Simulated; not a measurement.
Job for the program: R-B3LYP/def2-TZVPPD on NH3 (SMILES N). Files ending in .json are basis or fitting sets from the Basis Set Exchange.

Input:
```yaml
crystal:
  periodic: [false, false, false]
  atoms:
    - {symbol: N, position_ang: [0.49795289, -0.02044772, 0.16661701]}
    - {symbol: H, position_ang: [-0.03699486, 0.56946930, -0.46040895]}
    - {symbol: H, position_ang: [0.69134597, -0.88317748, -0.32899564]}
    - {symbol: H, position_ang: [-0.09862455, -0.24790276, 0.95762319]}
basis:
  gaussian:
    orbitals: def2-TZVPPD.json
hamiltonian:
  xc: {name: B3LYP}
scf: {lower_state_search: off}
```

Output:

```
WARN dft: RAYON_NUM_THREADS=1 ignored (pool sized by the plan → 1); use --threads N
Functional definition: B3LYP
these checks for a lower state are left out or cut short: stability, starts, cluster_reference, orbital_swaps, neighbouring_geometries, increment
integrals: 0.01 GiB planned
356 factors; their error is unknown
mean field: 0.15 GiB planned
mean field evaluation 1: about -1533.4529 eV, gradient 5.9e1 eV
mean field evaluation 2: about -1522.6046 eV, gradient 8.7e1 eV
mean field evaluation 4: about -1539.8996 eV, gradient 5.3e-1 eV
mean field evaluation 8: about -1539.8996 eV, gradient 2.6e-1 eV
mean field -1539.89962722 eV, -56.5902675187 hartree, gradient 3.2e-6 eV, S^2 0.000000; 0 other end points of the search recorded, 0 dependent functions left out
reference -1539.89979336 eV, -56.5902736246 hartree; 5, 5 occupied and 83, 83 virtual orbitals, 356 factors
Total energy: -1539.89979336 eV, -56.5902736246 hartree
Checks for a lower state left out: stability, starts, cluster_reference, orbital_swaps, neighbouring_geometries, increment
```

Self-consistency was reached.

Cost: around 0.7 core-seconds (rough).
